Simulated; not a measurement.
`[F][AlH][SH]`. Total charge 0; spin multiplicity 1.

Z-matrix (Å, degrees):
```
Al
F 1 1.645
S 1 2.169 2 116.3
H 1 1.569 2 119.8 3 180.0
H 3 1.345 1 91.6 2 179.9
```

List the harmonic frequencies (cm⁻¹, unscaled) at PBE0-D4/def2-TZVP. (Best estimate.)

The program gave: 185, 274, 471, 483, 632, 686, 855, 1987, 2704.

Is this a minimum?

Yes, all 9 modes are real.

Give the ideal-gas thermochemistry at 298.15 K and 1 bar (rigid rotor, harmonic oscillator; point group Cs, symmetry number 1).

Zero-point energy 49.5 kJ/mol; H(298) − E = 64.3 kJ/mol; entropy 292.4 J/(mol·K), of which translation 163.5, rotation 103.0, vibration 25.9; G(298) − E = -22.9 kJ/mol.

And at 400, 500, 600, 800 and 1000 K?


```csv
T (K),H − E (kJ/mol),S (J/mol/K),G − E (kJ/mol)
400,71.8,313.9,-53.8
500,79.7,331.7,-86.1
600,88.1,347.0,-120.1
800,106.0,372.6,-192.1
1000,124.7,393.5,-268.8
```

Wall times of runs on this molecule (5 atoms): PBE0-D4/def2-TZVP relaxation, 21 s; PBE0-D4/def2-TZVP vibrational analysis, 23 s. They ran on 2 threads (processor not recorded). The program was a development build.
